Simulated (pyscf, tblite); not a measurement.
Cl–GeH₃ + H₂ -> Cl–GeH: [singlet] + H₂ + H₂: energy along the mass-weighted descent from the GFN2-xTB saddle (tblite), relative to the relaxed reactant side, a complex of the molecules.

```json
[
 {"s (amu^1/2 bohr)": "-3.63", "E (kcal/mol)": "0.4"},
 {"s (amu^1/2 bohr)": "-3.53", "E (kcal/mol)": "0.4"},
 {"s (amu^1/2 bohr)": "-3.43", "E (kcal/mol)": "0.5"},
 {"s (amu^1/2 bohr)": "-3.32", "E (kcal/mol)": "0.5"},
 {"s (amu^1/2 bohr)": "-3.20", "E (kcal/mol)": "0.6"},
 {"s (amu^1/2 bohr)": "-3.04", "E (kcal/mol)": "0.8"},
 {"s (amu^1/2 bohr)": "-2.84", "E (kcal/mol)": "1.0"},
 {"s (amu^1/2 bohr)": "-2.60", "E (kcal/mol)": "1.4"},
 {"s (amu^1/2 bohr)": "-2.16", "E (kcal/mol)": "2.3"},
 {"s (amu^1/2 bohr)": "-0.960", "E (kcal/mol)": "17.3"},
 {"s (amu^1/2 bohr)": "0.480", "E (kcal/mol)": "26.4"},
 {"s (amu^1/2 bohr)": "1.92", "E (kcal/mol)": "13.1"},
 {"s (amu^1/2 bohr)": "3.06", "E (kcal/mol)": "10.5"},
 {"s (amu^1/2 bohr)": "3.50", "E (kcal/mol)": "9.6"},
 {"s (amu^1/2 bohr)": "3.84", "E (kcal/mol)": "8.9"},
 {"s (amu^1/2 bohr)": "4.15", "E (kcal/mol)": "8.5"},
 {"s (amu^1/2 bohr)": "4.38", "E (kcal/mol)": "8.2"},
 {"s (amu^1/2 bohr)": "4.60", "E (kcal/mol)": "8.0"},
 {"s (amu^1/2 bohr)": "4.81", "E (kcal/mol)": "7.8"},
 {"s (amu^1/2 bohr)": "4.95", "E (kcal/mol)": "7.7"},
 {"s (amu^1/2 bohr)": "5.12", "E (kcal/mol)": "7.6"}
]
```

Task: The GFN2-xTB barrier from the reactant side is 1.29 eV. What does ωB97X-D3(BJ) (PySCF) give from its own reactant-side minimum, in def2-SVP and in def2-TZVP?

Result: 3.10 eV in the double-zeta basis after reoptimising the saddle, and 3.15 eV in the triple-zeta single point, so the tight-binding barrier lies 1.86 eV under the latter. The imaginary mode goes from 1238i to 1829i cm⁻¹.
